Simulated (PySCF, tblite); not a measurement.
# CH2F2: deprotonation, NMR shifts

Wanted: deprotonation, NMR shifts for CH2F2 (`FCF`).

Computed with tblite 0.8.0 and PySCF 2.14.0 and routines of our own; the level stands in each step. Atoms count from 0.

### Step 1. The system as given

5 atoms, charge 0, multiplicity 1; geometry from: start built from the parent or by distance geometry.

### Step 2. Relaxing the molecule with GFN2-xTB

Job settings and geometry (Å):

```
{"job": {"kind": "relax", "xc": "GFN2-xTB", "basis": "xTB"}, "charge": 0, "multiplicity": 1}
F     -1.092400    -0.764700    -0.064300
C     -0.009300     0.054700    -0.033600
F      1.174400    -0.705800    -0.074900
H     -0.011300     0.606900     0.940400
H     -0.044200     0.814500    -0.802000
```

Command:

```sh
OMP_NUM_THREADS=1 python redox_run.py task.json out
```

One launch serves the whole session: the jobs run in the order shown.

What it wrote:

```text
step      E/eV     max force
  0    -343.18484    2.047
  1    -343.27561    0.999
  2    -343.30917    0.685
  3    -343.32156    0.430
  4    -343.33072    0.204
  5    -343.33207    0.103
  6    -343.33259    0.055
  7    -343.33274    0.046
  8    -343.33291    0.036
  9    -343.33296    0.017
 10    -343.33297    0.003
```

Step by step:

| step | energy from step 0 (eV) | largest force (eV/Å) |
| --- | --- | --- |
| 0 | 0.0000 | 2.0473 |
| 1 | -0.0908 | 0.9994 |
| 2 | -0.1243 | 0.6852 |
| 3 | -0.1367 | 0.4303 |
| 4 | -0.1459 | 0.2039 |
| 5 | -0.1472 | 0.1030 |
| 6 | -0.1477 | 0.0550 |
| 7 | -0.1479 | 0.0458 |
| 8 | -0.1481 | 0.0362 |
| 9 | -0.1481 | 0.0170 |
| 10 | -0.1481 | 0.0033 |

Distances of close pairs at the start and the end, largest changes first:

| bond | before (Å) | after (Å) | change (Å) |
| --- | --- | --- | --- |
| C1–F2 | 1.408 | 1.344 | -0.063 |
| C1–H3 | 1.120 | 1.099 | -0.021 |
| C1–H4 | 1.081 | 1.099 | +0.018 |
| F0–C1 | 1.358 | 1.344 | -0.014 |

The next job starts from the end point, and lists it.

### Step 3. Harmonic vibrations with GFN2-xTB

Job settings and geometry (Å):

```
{"job": {"kind": "ir", "xc": "GFN2-xTB", "basis": "xTB"}, "charge": 0, "multiplicity": 1}
F     -1.059335    -0.748688    -0.073450
C      0.000868     0.074234     0.000907
F      1.116614    -0.669559    -0.091067
H     -0.009571     0.578413     0.977038
H     -0.031331     0.771305    -0.847799
```

What it wrote:

```text
mode    cm-1     km/mol
  1     478.9     15.55
  2    1061.0     23.86
  3    1063.1    207.93
  4    1075.2    101.22
  5    1204.3      0.00
  6    1306.9     15.45
  7    1406.0      0.05
  8    2921.6     29.90
  9    2924.0     18.03
ZPE 80.396  H(298)-E 91.257  G(298)-E 17.523 kJ/mol  S 247.31 J/(mol K)
```

The strongest bands and the atoms that carry them (share of the mass-weighted mode):

| cm⁻¹ | km/mol | atoms |
| --- | --- | --- |
| 479 | 15.6 | F2 41 %, F0 41 %, C1 15 % |
| 1061 | 23.9 | C1 32 %, H3 31 %, H4 31 % |
| 1063 | 207.9 | C1 57 %, F0 19 %, F2 18 % |
| 1075 | 101.2 | C1 51 %, F2 22 %, F0 22 % |
| 1307 | 15.4 | H4 43 %, H3 43 %, C1 13 % |
| 2922 | 29.9 | H4 59 %, H3 37 % |
| 2924 | 18.0 | H3 56 %, H4 35 % |

### Step 4. Optimising the geometry at PBE0-D3(BJ)/ma-def2-SVP

Job settings and geometry (Å):

```
{"job": {"xc": "PBE0", "basis": "ma-def2-SVP", "d3": "d3bj", "grid": 1, "kind": "geom"}, "charge": 0, "multiplicity": 1}
F     -1.059335    -0.748688    -0.073450
C      0.000868     0.074234     0.000907
F      1.116614    -0.669559    -0.091067
H     -0.009571     0.578413     0.977038
H     -0.031331     0.771305    -0.847799
```

What it wrote:

```text
step   0  E = -238.57880295  max force = 0.006275
step   1  E = -238.57892284  max force = 0.001060
step   2  E = -238.57893159  max force = 0.000218
optimisation converged
```

Wall time 2.3 s (1 thread of Arm Neoverse V2, shared host).

Step by step:

| step | energy from step 0 (eV) | largest force component (eV/Å) |
| --- | --- | --- |
| 0 | 0.0000 | 0.3227 |
| 1 | -0.0033 | 0.0545 |
| 2 | -0.0035 | 0.0112 |

Distances of close pairs at the start and the end, largest changes first:

| bond | before (Å) | after (Å) | change (Å) |
| --- | --- | --- | --- |
| F0–C1 | 1.344 | 1.350 | +0.006 |
| C1–F2 | 1.344 | 1.350 | +0.006 |
| C1–H3 | 1.099 | 1.102 | +0.004 |
| C1–H4 | 1.099 | 1.102 | +0.004 |

The end geometry stands in the next job.

| at the end point | value |
| --- | --- |
| point group (found at 0.08 Å tolerance) | C2v |
| rotational constants (GHz, main isotopes) | 49.753, 10.635, 9.310 |
| dipole moment (D) | 2.07 |

### Step 5. Harmonic vibrations (CH₂F₂): PBE0-D3(BJ)/ma-def2-SVP

Job settings and geometry (Å):

```
{"job": {"xc": "PBE0", "basis": "ma-def2-SVP", "d3": "d3bj", "grid": 2, "kind": "hessian"}, "charge": 0, "multiplicity": 1}
F     -1.072553    -0.745435    -0.071115
C      0.001514     0.069974     0.000868
F      1.122427    -0.675588    -0.103721
H      0.000114     0.574646     0.980979
H     -0.033361     0.779587    -0.842117
```

What it wrote:

```text
coarse grid: 4504 points
cycle   1  E = -238.4955451168  dE =  2.517e-01  |g| = 5.468e-01  |ddm| = 2.030e+00
cycle   2  E = -238.4493499740  dE =  4.620e-02  |g| = 7.739e-01  |ddm| = 8.842e-01
cycle   3  E = -238.5468639984  dE = -9.751e-02  |g| = 3.529e-02  |ddm| = 4.964e-01
cycle   4  E = -238.5470334947  dE = -1.695e-04  |g| = 1.053e-02  |ddm| = 2.709e-02
cycle   5  E = -238.5470553149  dE = -2.182e-05  |g| = 2.239e-03  |ddm| = 1.022e-02
cycle   6  E = -238.5470565420  dE = -1.227e-06  |g| = 1.012e-04  |ddm| = 2.543e-03
final grid: 45160 points
cycle   7  E = -238.5789186409  dE = -1.391e-05  |g| = 5.455e-03  |ddm| = 1.246e-02
cycle   8  E = -238.5789149862  dE =  3.655e-06  |g| = 7.326e-03  |ddm| = 8.277e-03
cycle   9  E = -238.5789242840  dE = -9.298e-06  |g| = 4.893e-04  |ddm| = 4.597e-03
cycle  10  E = -238.5789243320  dE = -4.803e-08  |g| = 1.052e-04  |ddm| = 4.930e-04
cycle  11  E = -238.5789243340  dE = -1.985e-09  |g| = 8.898e-06  |ddm| = 7.514e-05
cycle  12  E = -238.5789243340  dE = -1.387e-11  |g| = 9.892e-07  |ddm| = 1.070e-05
converged SCF energy = -238.5789243340

mode    cm-1
  1     540.2
  2    1126.2
  3    1145.1
  4    1178.8
  5    1273.7
  6    1454.0
  7    1510.3
  8    3074.8
  9    3159.5
ZPE 86.506  H(298)-E 97.159  G(298)-E 23.685 kJ/mol  S 246.43 J/(mol K)
```

Wall time 14 s (1 thread of Arm Neoverse V2, shared host); peak memory 0.79 GiB.

Zero-point energy 86.51 kJ/mol (xTB gave 80.40).

### Step 6. Single point (CH2F2): wB97X-D3(BJ)/ma-def2-TZVP

Geometry: PBE0-D3(BJ)/ma-def2-SVP.

Job settings and geometry (Å):

```
{"job": {"kind": "sp", "xc": "wB97X", "basis": "ma-def2-TZVP", "d3": "d3bj", "grid": 2}, "charge": 0, "multiplicity": 1}
F     -1.072553    -0.745435    -0.071115
C      0.001514     0.069974     0.000868
F      1.122427    -0.675588    -0.103721
H      0.000114     0.574646     0.980979
H     -0.033361     0.779587    -0.842117
```

What it wrote:

```text
coarse grid: 4504 points
cycle   1  E = -239.0282214389  dE =  3.004e-01  |g| = 7.285e-01  |ddm| = 1.382e+00
cycle   2  E = -239.0274616342  dE =  7.598e-04  |g| = 8.135e-01  |ddm| = 6.482e-01
cycle   3  E = -239.1195199853  dE = -9.206e-02  |g| = 4.231e-02  |ddm| = 2.931e-01
cycle   4  E = -239.1198109458  dE = -2.910e-04  |g| = 1.393e-02  |ddm| = 2.861e-02
cycle   5  E = -239.1198525505  dE = -4.160e-05  |g| = 2.358e-03  |ddm| = 1.124e-02
cycle   6  E = -239.1198543263  dE = -1.776e-06  |g| = 3.894e-04  |ddm| = 2.982e-03
final grid: 45160 points
cycle   7  E = -239.1249265242  dE = -4.330e-05  |g| = 5.547e-03  |ddm| = 1.638e-02
cycle   8  E = -239.1249269481  dE = -4.239e-07  |g| = 5.126e-03  |ddm| = 3.929e-03
cycle   9  E = -239.1249301521  dE = -3.204e-06  |g| = 4.498e-04  |ddm| = 1.861e-03
cycle  10  E = -239.1249301822  dE = -3.008e-08  |g| = 1.228e-04  |ddm| = 2.604e-04
cycle  11  E = -239.1249301854  dE = -3.267e-09  |g| = 1.319e-05  |ddm| = 7.141e-05
converged SCF energy = -239.1249301854
```

Run time: 1.4 s. Hardware: 1 thread of Arm Neoverse V2, shared host.

### Step 7. Geometry optimisation with GFN2-xTB

This step treats CHF2−, `F[CH-]F`.

Job settings and geometry (Å):

```
{"job": {"kind": "relax", "xc": "GFN2-xTB", "basis": "xTB"}, "charge": -1, "multiplicity": 1}
F     -1.056300    -0.751600    -0.076400
C     -0.009200     0.078600    -0.022100
F      1.139900    -0.683200    -0.100500
H     -0.035900     0.794200    -0.862700
```

What it wrote:

```text
step      E/eV     max force
  0    -332.82405    5.530
  1    -333.27840    1.789
  2    -333.33654    0.608
  3    -333.35110    0.421
  4    -333.35782    0.311
  5    -333.36163    0.121
  6    -333.36204    0.044
  7    -333.36213    0.039
  8    -333.36221    0.028
  9    -333.36226    0.021
 10    -333.36227    0.006
```

Step by step:

| step | energy from step 0 (eV) | largest force (eV/Å) |
| --- | --- | --- |
| 0 | 0.0000 | 5.5297 |
| 1 | -0.4543 | 1.7890 |
| 2 | -0.5125 | 0.6079 |
| 3 | -0.5270 | 0.4209 |
| 4 | -0.5338 | 0.3113 |
| 5 | -0.5376 | 0.1209 |
| 6 | -0.5380 | 0.0436 |
| 7 | -0.5381 | 0.0393 |
| 8 | -0.5382 | 0.0284 |
| 9 | -0.5382 | 0.0213 |
| 10 | -0.5382 | 0.0064 |

Distances of close pairs at the start and the end, largest changes first:

| bond | before (Å) | after (Å) | change (Å) |
| --- | --- | --- | --- |
| F0–C1 | 1.337 | 1.464 | +0.127 |
| C1–F2 | 1.381 | 1.464 | +0.083 |
| C1–H3 | 1.104 | 1.139 | +0.034 |

The end geometry stands in the next job.

### Step 8. Harmonic vibrations with GFN2-xTB

Job settings and geometry (Å):

```
{"job": {"kind": "ir", "xc": "GFN2-xTB", "basis": "xTB"}, "charge": -1, "multiplicity": 1}
F     -1.097298    -0.780162    -0.113716
C      0.002020     0.166312     0.085460
F      1.164831    -0.694660    -0.139763
H     -0.031058     0.746594    -0.893774
```

What it wrote:

```text
mode    cm-1     km/mol
  1     406.5      1.23
  2     717.7    204.58
  3     878.4     81.77
  4    1193.6     22.17
  5    1275.1     34.34
  6    2465.4    473.35
ZPE 41.491  H(298)-E 52.712  G(298)-E -23.381 kJ/mol  S 255.21 J/(mol K)
```

Which atoms move in the most intense modes:

| cm⁻¹ | km/mol | atoms |
| --- | --- | --- |
| 406 | 1.2 | F0 45 %, F2 45 % |
| 718 | 204.6 | C1 61 %, F2 18 %, F0 18 % |
| 878 | 81.8 | C1 63 %, F0 18 %, F2 18 % |
| 1194 | 22.2 | H3 79 %, C1 18 % |
| 1275 | 34.3 | H3 92 % |
| 2465 | 473.4 | H3 93 % |

### Step 9. Relaxing the molecule at PBE0-D3(BJ)/ma-def2-SVP

This step treats CHF₂−, `F[CH-]F`.

Job settings and geometry (Å):

```
{"job": {"xc": "PBE0", "basis": "ma-def2-SVP", "d3": "d3bj", "grid": 1, "kind": "geom"}, "charge": -1, "multiplicity": 1}
F     -1.097298    -0.780162    -0.113716
C      0.002020     0.166312     0.085460
F      1.164831    -0.694660    -0.139763
H     -0.031058     0.746594    -0.893774
```

What it wrote:

```text
step   0  E = -237.92906019  max force = 0.008345
step   1  E = -237.92941787  max force = 0.004833
step   2  E = -237.92964684  max force = 0.001970
step   3  E = -237.92966183  max force = 0.001251
step   4  E = -237.92966675  max force = 0.000541
step   5  E = -237.92966833  max force = 0.000160
optimisation converged
```

It took 3.1 s on 1 thread of Arm Neoverse V2, shared host.

Step by step:

| step | energy from step 0 (eV) | largest force component (eV/Å) |
| --- | --- | --- |
| 0 | 0.0000 | 0.4291 |
| 1 | -0.0097 | 0.2485 |
| 2 | -0.0160 | 0.1013 |
| 3 | -0.0164 | 0.0643 |
| 4 | -0.0165 | 0.0278 |
| 5 | -0.0165 | 0.0082 |

Distances of close pairs at the start and the end, largest changes first:

| bond | before (Å) | after (Å) | change (Å) |
| --- | --- | --- | --- |
| F0–C1 | 1.464 | 1.452 | -0.012 |
| C1–H3 | 1.139 | 1.126 | -0.012 |
| C1–F2 | 1.464 | 1.452 | -0.012 |

The next job starts from the end point, and lists it.

| at the end point | value |
| --- | --- |
| point group (found at 0.08 Å tolerance) | Cs |
| rotational constants (GHz, main isotopes) | 50.889, 10.384, 8.937 |

### Step 10. Harmonic vibrations (CHF₂−, F[CH-]F, multiplicity 1): PBE0-D3(BJ)/ma-def2-SVP

Job settings and geometry (Å):

```
{"job": {"xc": "PBE0", "basis": "ma-def2-SVP", "d3": "d3bj", "grid": 2, "kind": "hessian"}, "charge": -1, "multiplicity": 1}
F      1.046872     0.466030    -0.677991
C      0.033496    -0.081335     0.205761
F     -1.175408     0.226807    -0.537253
H      0.133584    -1.173156    -0.052253
```

What it wrote:

```text
coarse grid: 3880 points
cycle   1  E = -237.8294182614  dE =  2.082e-03  |g| = 5.804e-01  |ddm| = 1.899e+00
cycle   2  E = -237.7647674112  dE =  6.465e-02  |g| = 9.017e-01  |ddm| = 1.272e+00
cycle   3  E = -237.8955305919  dE = -1.308e-01  |g| = 4.817e-02  |ddm| = 6.166e-01
cycle   4  E = -237.8959343089  dE = -4.037e-04  |g| = 2.798e-02  |ddm| = 9.472e-02
cycle   5  E = -237.8961446874  dE = -2.104e-04  |g| = 6.312e-03  |ddm| = 4.692e-02
cycle   6  E = -237.8961547489  dE = -1.006e-05  |g| = 4.895e-04  |ddm| = 1.034e-02
cycle   7  E = -237.8961548723  dE = -1.234e-07  |g| = 1.588e-04  |ddm| = 2.152e-03
final grid: 39792 points
cycle   8  E = -237.9296418428  dE = -1.207e-05  |g| = 5.910e-03  |ddm| = 1.535e-02
cycle   9  E = -237.9296328121  dE =  9.031e-06  |g| = 9.234e-03  |ddm| = 1.268e-02
cycle  10  E = -237.9296495796  dE = -1.677e-05  |g| = 4.674e-04  |ddm| = 6.841e-03
cycle  11  E = -237.9296496280  dE = -4.844e-08  |g| = 1.950e-04  |ddm| = 9.214e-04
cycle  12  E = -237.9296496364  dE = -8.335e-09  |g| = 2.474e-05  |ddm| = 2.564e-04
cycle  13  E = -237.9296496365  dE = -1.376e-10  |g| = 1.307e-05  |ddm| = 4.857e-05
cycle  14  E = -237.9296496365  dE = -2.854e-11  |g| = 2.149e-06  |ddm| = 9.393e-06
converged SCF energy = -237.9296496365

mode    cm-1
  1     470.2
  2     744.4
  3     882.3
  4    1258.8
  5    1320.6
  6    2754.7
ZPE 44.447  H(298)-E 55.477  G(298)-E -20.229 kJ/mol  S 253.92 J/(mol K)
```

Run time: 8.5 s. Hardware: 1 thread of Arm Neoverse V2, shared host; peak memory 0.77 GiB.

Zero-point energy 44.45 kJ/mol (xTB gave 41.49).

### Step 11. Single point (CHF2−, F[CH-]F, multiplicity 1): wB97X-D3(BJ)/ma-def2-TZVP

Geometry: PBE0-D3(BJ)/ma-def2-SVP.

Job settings and geometry (Å):

```
{"job": {"kind": "sp", "xc": "wB97X", "basis": "ma-def2-TZVP", "d3": "d3bj", "grid": 2}, "charge": -1, "multiplicity": 1}
F      1.046872     0.466030    -0.677991
C      0.033496    -0.081335     0.205761
F     -1.175408     0.226807    -0.537253
H      0.133584    -1.173156    -0.052253
```

What it wrote:

```text
coarse grid: 3880 points
cycle   1  E = -238.3718452452  dE = -4.278e-02  |g| = 7.373e-01  |ddm| = 1.380e+00
cycle   2  E = -238.3575649988  dE =  1.428e-02  |g| = 9.093e-01  |ddm| = 9.679e-01
cycle   3  E = -238.4677923394  dE = -1.102e-01  |g| = 4.190e-02  |ddm| = 3.606e-01
cycle   4  E = -238.4686025045  dE = -8.102e-04  |g| = 1.626e-02  |ddm| = 9.116e-02
cycle   5  E = -238.4688233598  dE = -2.209e-04  |g| = 8.429e-03  |ddm| = 5.698e-02
cycle   6  E = -238.4688813144  dE = -5.795e-05  |g| = 2.610e-03  |ddm| = 3.219e-02
cycle   7  E = -238.4688946045  dE = -1.329e-05  |g| = 7.782e-04  |ddm| = 2.212e-02
cycle   8  E = -238.4688962177  dE = -1.613e-06  |g| = 2.814e-04  |ddm| = 9.448e-03
final grid: 39792 points
cycle   9  E = -238.4751343288  dE = -3.967e-05  |g| = 5.975e-03  |ddm| = 1.545e-02
cycle  10  E = -238.4751344615  dE = -1.327e-07  |g| = 5.946e-03  |ddm| = 5.210e-03
cycle  11  E = -238.4751389239  dE = -4.462e-06  |g| = 5.487e-04  |ddm| = 2.650e-03
cycle  12  E = -238.4751389942  dE = -7.030e-08  |g| = 1.801e-04  |ddm| = 6.066e-04
cycle  13  E = -238.4751390112  dE = -1.702e-08  |g| = 5.548e-05  |ddm| = 3.253e-04
cycle  14  E = -238.4751390151  dE = -3.822e-09  |g| = 1.688e-05  |ddm| = 2.382e-04
converged SCF energy = -238.4751390151
```

Wall time 1.2 s (1 thread of Arm Neoverse V2, shared host).

### Step 12. Single point (CHF2 radical): wB97X-D3(BJ)/ma-def2-TZVP

Geometry: PBE0-D3(BJ)/ma-def2-SVP, that of another charge or spin state.

Job settings and geometry (Å):

```
{"job": {"kind": "sp", "xc": "wB97X", "basis": "ma-def2-TZVP", "d3": "d3bj", "grid": 2}, "charge": 0, "multiplicity": 2}
F      1.046872     0.466030    -0.677991
C      0.033496    -0.081335     0.205761
F     -1.175408     0.226807    -0.537253
H      0.133584    -1.173156    -0.052253
```

What it wrote:

```text
final grid: 39792 points
cycle   1  E = -238.3954528079  dE = -4.206e-02  |g| = 1.980e-01  |ddm| = 4.755e-01
cycle   2  E = -238.4032132986  dE = -7.760e-03  |g| = 1.555e-01  |ddm| = 1.967e-01
cycle   3  E = -238.4119914174  dE = -8.778e-03  |g| = 4.433e-02  |ddm| = 8.348e-02
cycle   4  E = -238.4125500307  dE = -5.586e-04  |g| = 6.351e-03  |ddm| = 1.934e-02
cycle   5  E = -238.4126107594  dE = -6.073e-05  |g| = 1.697e-03  |ddm| = 1.316e-02
cycle   6  E = -238.4126181157  dE = -7.356e-06  |g| = 7.291e-04  |ddm| = 3.951e-03
cycle   7  E = -238.4126194118  dE = -1.296e-06  |g| = 2.091e-04  |ddm| = 1.724e-03
cycle   8  E = -238.4126195324  dE = -1.207e-07  |g| = 8.313e-05  |ddm| = 5.593e-04
cycle   9  E = -238.4126195389  dE = -6.516e-09  |g| = 5.252e-05  |ddm| = 1.048e-04
converged SCF energy = -238.4126195389
```

Wall time 2.1 s (1 thread of Arm Neoverse V2, shared host).

### Step 13. Single point (CH₂F₂): wB97X-D3(BJ)/ma-def2-TZVP in ethanol

Geometry: PBE0-D3(BJ)/ma-def2-SVP.

Job settings and geometry (Å):

```
{"job": {"kind": "sp", "xc": "wB97X", "basis": "ma-def2-TZVP", "d3": "d3bj", "grid": 2, "solvent": "ethanol"}, "charge": 0, "multiplicity": 1}
F     -1.072553    -0.745435    -0.071115
C      0.001514     0.069974     0.000868
F      1.122427    -0.675588    -0.103721
H      0.000114     0.574646     0.980979
H     -0.033361     0.779587    -0.842117
```

What it wrote:

```text
final grid: 45160 points
cycle   1  E = -239.1300464940  dE = -6.066e-04  |g| = 1.578e-02  |ddm| = 8.921e-02
cycle   2  E = -239.1300900274  dE = -4.353e-05  |g| = 1.457e-02  |ddm| = 2.542e-02
cycle   3  E = -239.1301186786  dE = -2.865e-05  |g| = 2.075e-03  |ddm| = 7.036e-03
cycle   4  E = -239.1301212922  dE = -2.614e-06  |g| = 3.445e-04  |ddm| = 6.850e-03
cycle   5  E = -239.1301213632  dE = -7.108e-08  |g| = 5.458e-05  |ddm| = 1.113e-03
cycle   6  E = -239.1301213650  dE = -1.788e-09  |g| = 2.213e-05  |ddm| = 1.514e-04
converged SCF energy = -239.1301213650
```

It took 1.1 s on 1 thread of Arm Neoverse V2, shared host.

### Step 14. Single point (CHF₂−, F[CH-]F, multiplicity 1): wB97X-D3(BJ)/ma-def2-TZVP in ethanol

Geometry: PBE0-D3(BJ)/ma-def2-SVP.

Job settings and geometry (Å):

```
{"job": {"kind": "sp", "xc": "wB97X", "basis": "ma-def2-TZVP", "d3": "d3bj", "grid": 2, "solvent": "ethanol"}, "charge": -1, "multiplicity": 1}
F      1.046872     0.466030    -0.677991
C      0.033496    -0.081335     0.205761
F     -1.175408     0.226807    -0.537253
H      0.133584    -1.173156    -0.052253
```

What it wrote:

```text
final grid: 39792 points
cycle   1  E = -238.5776136904  dE = -1.611e-03  |g| = 2.278e-02  |ddm| = 3.128e-01
cycle   2  E = -238.5778254790  dE = -2.118e-04  |g| = 1.231e-02  |ddm| = 9.314e-02
cycle   3  E = -238.5778754140  dE = -4.994e-05  |g| = 3.997e-03  |ddm| = 2.764e-02
cycle   4  E = -238.5778866111  dE = -1.120e-05  |g| = 2.356e-03  |ddm| = 2.582e-02
cycle   5  E = -238.5778880465  dE = -1.435e-06  |g| = 3.975e-04  |ddm| = 6.555e-03
cycle   6  E = -238.5778882083  dE = -1.617e-07  |g| = 1.211e-04  |ddm| = 2.099e-03
cycle   7  E = -238.5778882381  dE = -2.983e-08  |g| = 2.878e-05  |ddm| = 1.044e-03
cycle   8  E = -238.5778882398  dE = -1.769e-09  |g| = 8.040e-06  |ddm| = 2.378e-04
converged SCF energy = -238.5778882398
```

Run time: 1.1 s. Hardware: 1 thread of Arm Neoverse V2, shared host.

### Step 15. Deprotonation: wB97X-D3(BJ)/ma-def2-TZVP

This step combines the energies above: geometries from PBE0-D3(BJ)/ma-def2-SVP, zero-point and thermal terms from PBE0-D3(BJ)/ma-def2-SVP.

Job settings and geometry (Å):

```
{"job": {"kind": "ac", "geom": {"xc": "PBE0", "basis": "ma-def2-SVP", "d3": "d3bj", "grid": 1}, "hess": 1, "level": {"xc": "wB97X", "basis": "ma-def2-TZVP", "d3": "d3bj", "solvents": ["ethanol"]}}, "charge": 0, "multiplicity": 1}
F     -1.072553    -0.745435    -0.071115
C      0.001514     0.069974     0.000868
F      1.122427    -0.675588    -0.103721
H      0.000114     0.574646     0.980979
H     -0.033361     0.779587    -0.842117
```

Output (the driver's rows laid out field by field):

```text
deprotonation site by site, wB97X-D3(BJ)/ma-def2-TZVP // PBE0-D3(BJ)/ma-def2-SVP

row 1
  formula                 CHF2
  charge                  -1
  multiplicity            1
  smiles                  F[CH-]F
  kept                    yes
  pieces                  1
  point_group             Cs
  atom                    1
  element                 C
  electronic              1706.03
  enthalpy                1670.54
  free_energy             1635.83
  solution                ethanol 1379.69
  vertical_detachment_ev  1.701
  share_gas               1.0
  share_solution          ethanol 1.0
```

Wall time 35 s (1 thread of Arm Neoverse V2, shared host).

Energy needed to remove a proton (kJ/mol, gas phase, 298 K for the thermal columns):

| site | product | electronic | enthalpy | free energy |
| --- | --- | --- | --- | --- |
| C1 | F[CH-]F | 1706.0 | 1670.5 | 1635.8 |

Free energies in a continuum (kJ/mol, same sign; the bare proton is left unsolvated, so these are no solution acidities or basicities): ethanol: C1 1379.7.

(Part 1 of 2 ends here.)
